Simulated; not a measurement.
Input file:

```yaml
crystal:
  periodic: [false, false, false]
  atoms:
    - {symbol: Si, position_ang: [0.000000, 0.000000, 0.000000]}
    - {symbol: C, position_ang: [0.000000, 0.000000, 1.836000]}
basis:
  gaussian: {orbitals: cc-pVDZ}
magnetization: {spin_polarized: true, initial_magnetization: 0}
hamiltonian: {xc: {name: B2PLYP}}
correlation: {electrons: outside_noble_gas}
```

```sh
$ dft run in.yaml --threads 1 --pin off --events-out ev --progress --plain --max-ram 2393MiB
```

(1) Roughly how long does this take on 1 thread of Arm Neoverse V2, shared host, and how much host memory?

```
318 factors; integrals over basis functions are off by at most 8.6e-4 eV
mean field evaluation 1: about -8896.1496 eV, gradient 2.4e1 eV
mean field evaluation 2: about -8896.2191 eV, gradient 2.3e1 eV
mean field evaluation 4: about -8899.9081 eV, gradient 4.1e0 eV
mean field evaluation 8: about -8900.0576 eV, gradient 9.1e-2 eV
mean field evaluation 16: about -8900.0579 eV, gradient 2.2e-5 eV
mean field evaluation 32: about -8901.8003 eV, gradient 2.2e-3 eV
mean field evaluation 64: about -8901.8071 eV, gradient 7.9e-2 eV
mean field evaluation 96: about -8900.4190 eV, gradient 1.1e-5 eV
mean field evaluation 128: about -8901.7936 eV, gradient 3.1e-1 eV
mean field evaluation 160: about -8901.7833 eV, gradient 1.1e0 eV
mean field -8901.80796730 eV, -327.1354089361 hartree, gradient 2.0e-7 eV, S^2 1.160166; 13 other end points of the search recorded, 0 dependent functions left out
6 core orbitals not correlated: weight in the atoms' cores, before any rotation towards them, 1.000 or more for the frozen orbitals, at most 0.000 for the correlated occupied ones
reference -8901.80806907 eV, -327.1354126761 hartree; 4, 4 occupied and 22, 22 virtual orbitals, 318 factors
second order -5.64846549 eV of doubles, -0.00000000 eV of singles
Total energy: -8903.33315475 eV, -327.1914585412 hartree
```

Results:

(1) 7 s wall and 0.08 GiB.
